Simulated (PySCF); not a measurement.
Molecule: 2-Chlorothiophene (Clc1cccs1, C4H3ClS).

Geometry:
```
atom   x (Å)   y (Å)   z (Å)
 Cl1   2.731   0.622  -1.024
  C2   1.133   0.387  -0.461
  C3   0.593  -0.769   0.041
  C4  -0.770  -0.595   0.411
  C5  -1.227   0.675   0.182
  S6  -0.006   1.685  -0.486
  H7   1.158  -1.696   0.135
  H8  -1.390  -1.387   0.831
  H9  -2.221   1.078   0.371
```

Spin–spin couplings on one PBE0-D3(BJ)/def2-SVP geometry, PySCF 2.14, gas phase, non-relativistic, equivalent pairs averaged; isotopes 13C, 1H, 33S; basis pcJ-1.

Problem. How do the couplings (Hz) change with the functional? Times are CPU seconds on shared hosts with different chips, so compare them loosely.

Solution. 
```tsv
functional	functions	1J(C5,H9)	1J(C3,H7)	1J(C4,H8)	1J(C2,C3)	1J(C4,C5)	1J(C3,C4)	1J(C2,S6)	core-s
LDA	200	159.8	142.7	141.1	62.6	51.8	46.1	-25.2	26
PBE	200	185.5	167.7	165.4	74.5	63.8	57.0	-24.1	46
KT2	200	201.8	180.6	178.2	62.2	52.6	47.8	-21.5	47
B3LYP	200	200.5	181.6	178.9	83.1	72.3	64.5	-21.9	33
PBE0	200	191.2	172.9	170.5	81.7	70.3	62.6	-20.8	67
B97-2	200	183.3	165.5	163.3	79.6	68.9	61.6	-17.7	65
BHandHLYP	200	214.9	194.7	191.8	99.4	86.8	76.7	-17.2	42
CAM-B3LYP	200	197.7	178.9	176.1	83.7	72.2	64.2	-21.3	91
``` Left out for a near triplet instability: HF/pcJ-1.

Hardware used for the timed runs behind this: one thread of Arm Neoverse N1 or Arm Neoverse V2 (where recorded). Some machines were shared with other jobs.
